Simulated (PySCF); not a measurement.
# UPBE/cc-pVTZ run of NS (Mononitrogen monosulfide)

Aim: the energy change on altering one bond length of NS (Mononitrogen monosulfide) at UPBE/cc-pVTZ, from 2 runs. 

Program for the calculation: PySCF 2.14.0.

4 further runs of the same task are left out: 1 that didn't finish, 3 set aside as unsound or not needed. Runs told in other sessions of the task aren't counted.

## 1. Starting point

NS has 2 atoms, charge 0, and is taken as a doublet. As SMILES, `[N]=S`. Geometry: relaxed at GFN2-xTB.

Bond lengths: N1–S2 1.463 Å.

## 2. A single-point energy at UPBE/cc-pVTZ

The input, input.py:

```python
# Mononitrogen monosulfide
from pyscf import gto, dft

system = gto.Mole()
system.atom = '''
N        0.000000       0.000000       0.000000
S        0.000000       0.000000       1.463180
'''
system.spin = 1
system.charge = 0
system.basis = 'cc-pvtz'
system.verbose = 4
system.max_memory = 1860
system.build()

mf = dft.UKS(system)
mf.xc = 'pbe'
mf.conv_tol = 1e-10
mf.grids.level = 5
mf.kernel()
if not mf.converged:
    mf = mf.newton().run(mf.mo_coeff, mf.mo_occ)

etot = mf.e_tot
print(f'total energy: {etot:.8f} hartree')
```

On the command line:

```bash
OMP_NUM_THREADS=1 python input.py
```

The log of the run:

```text
PySCF version 2.14.0

[INPUT] num. atoms = 2
[INPUT] num. electrons = 23
[INPUT] charge = 0
[INPUT] spin (= nelec alpha-beta = 2S) = 1
[INPUT] symmetry False subgroup None
[INPUT] Mole.unit = angstrom
[INPUT] Symbol           X                Y                Z      unit          X                Y                Z       unit  Magmom
[INPUT]  1 N      0.000000000000   0.000000000000   0.000000000000 AA    0.000000000000   0.000000000000   0.000000000000 Bohr   0.0
[INPUT]  2 S      0.000000000000   0.000000000000   1.463180000000 AA    0.000000000000   0.000000000000   2.765009470941 Bohr   0.0

nuclear repulsion = 40.5061903682664
number of shells = 18
number of NR pGTOs = 101
number of NR cGTOs = 64
basis = cc-pvtz
ecp = {}

[... 35 lines left out ...]
[... the frontier-level lines of each cycle are left out ...]
[... 3 lines left out ...]
[... 50 lines left out ...]
converged SCF energy = -452.671276647854  <S^2> = 0.753095  2S+1 = 2.0030926
total energy: -452.67127665 hartree
```

Run time: 6.3 s. Hardware: 1 thread of Arm Neoverse V2, shared host; peak memory 0.31 GiB.

## 3. The distorted shape at the same level

The input, run.py:

```python
from pyscf import gto, dft

molecule = gto.M(
    atom='''
N    0.000000   0.000000  -1.755820
S    0.000000   0.000000   1.463180
''',
    basis='cc-pvtz',
    verbose=3,
    spin=1,
    charge=0,
    max_memory=1860,
)

mf = dft.UKS(molecule)
mf.xc = 'pbe'
mf.grids.level = 5
mf.conv_tol = 1e-10
mf.kernel()
if not mf.converged:
    mf = mf.newton().run(mf.mo_coeff, mf.mo_occ)

e_tot = mf.e_tot
print(f'total energy: {e_tot:.8f} hartree')
```

On the command line:

```bash
OMP_NUM_THREADS=1 python run.py
```

The log of the run:

```text
WARN: HOMO -0.198212477811554 >= LUMO -0.198212477811561

WARN: HOMO -0.368044024781748 >= LUMO -0.368006555366175

WARN: HOMO -0.242705326262451 >= LUMO -0.241892554446371

converged SCF energy = -452.474648450074  <S^2> = 2.7427164  2S+1 = 3.4598939
total energy: -452.47464845 hartree
```

It took 12 s on 1 thread of Arm Neoverse V2, shared host; peak memory 0.31 GiB.

## 4. Results

At UPBE/cc-pVTZ:

| quantity | value |
| --- | --- |
| first shape: total energy | -452.67128 Eh |
| first shape: dipole moment | 1.81 D |
| first shape: HOMO energy (highest over α and β) | -4.62 eV |
| first shape: LUMO energy (lowest over α and β) | -4.44 eV |
| first shape: ⟨S²⟩ | 0.753 |
| distorted shape: total energy | -452.47465 Eh |
| distorted shape: dipole moment | 0.33 D |
| distorted shape: HOMO energy (highest over α and β) | -6.01 eV |
| distorted shape: LUMO energy (lowest over α and β) | -5.68 eV |
| distorted shape: ⟨S²⟩ | 2.743 |
| energy change with the N1–S2 bond stretched from 1.463 to 3.219 Å | 5.351 eV |

**Reading.** With the N1–S2 bond stretched from 1.463 to 3.219 Å the energy rises by 5.35 eV (123 kcal/mol). The first shape isn't relaxed at this level, so the change isn't measured from a minimum. ⟨S²⟩ (distorted shape) is 2.74 where a pure doublet has 0.75: the reference is spin-contaminated.
